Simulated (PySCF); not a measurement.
# 4-pentyne-2-one: full NMR table

* Formula: C5H6O
* SMILES: C#CCC(C)=O
* Point group of the computed structure: C1
* Degrees of unsaturation: 3
* Carbon signals: 5
* Proton signals: 3

Atom-mapped SMILES (the numbers label the heavy atoms): `[CH:1]#[C:2][CH2:3][C:4]([CH3:5])=[O:6]`. Hydrogens are named by the atom that carries them.

PySCF 2.14 calculation with σ from GIAO-PBE0/pcSseg-1 and coordinates at the GFN2-xTB level; one conformer, relativity neglected, averaged over atoms made equivalent by symmetry, fast rotation or ring inversion, in vacuum.

Referencing at the same level of theory: TMS for 1H (31.72 ppm) and 13C (186.93 ppm); H2O for 17O (336.08 ppm).

| carbon | δC, type | δH (multiplicity) | HMBC from (2–3 bonds) | span of the C tensor (ppm) |
| --- | --- | --- | --- | --- |
| C1 | 80.1, CH | 1.75 (t) | H(C3) | 209 |
| C2 | 84.2, C | – | H(C3), H(C1) | 292 |
| C3 | 36.7, CH2 | 3.18 (d) | H(C5), H(C1) | 47 |
| C4 | 207.1, C | – | H(C3), H(C5) | 207 |
| C5 | 29.5, CH3 | 2.49 (s) | H(C3) | 52 |

Other nuclei:
```json
{"atoms": "O6", "nucleus": "17O", "environment": "ketone oxygen", "δ (ppm)": "694.5", "σ (ppm)": "-358.4"}
```

- Carbon types of the structure: 2 × C, 1 × CH, 1 × CH2, 1 × CH3, which accounts for all hydrogens.
- δC 207.1: ketone carbonyl carbon; the double bond to the heteroatom, with no lone-pair donor beside it, deshields it most.
- δC 84.2: alkyne carbon; sp carbons lie upfield of alkene carbons because the cylindrical π system leaves one tensor component strongly shielded.
- δC 80.1: terminal alkyne carbon; sp carbons lie upfield of alkene carbons because the cylindrical π system leaves one tensor component strongly shielded.
- δC 36.7: sp3 CH2 α to a carbonyl; the adjacent C=O deshields it moderately.
- δH 2.49: hydrogen on a methyl carbon α to a carbonyl; α to C=O.

Shifts are as computed. Against solution values, carbons near 30 ppm lie about +3 ppm off and those near 130 ppm about +5 ppm. Of 1211 compounds with measured shifts, 218 miss one by over three times the rms of a fit or turn the order of signals round; such compounds aren't used in these exercises. Unscaled 17O shifts of doubly bonded oxygen tend to come out too high, by tens of ppm or more. Experimental scales use liquid or dissolved standards, which lie at an offset from isolated H2O (liquid H2O: subtract about 36 ppm). Multiplicities follow the n + 1 count of equivalent neighbours, as no J values were calculated; m marks all less simple cases, F and P coupling included.

Time and hardware: the PBE0/pcSseg-1 NMR shielding run behind this (12 atoms in its input) needed 33 s (wall time) on one thread of Intel Xeon at 2.7 GHz, with a peak memory of 0.63 GiB. The host was shared, so the time is rough.
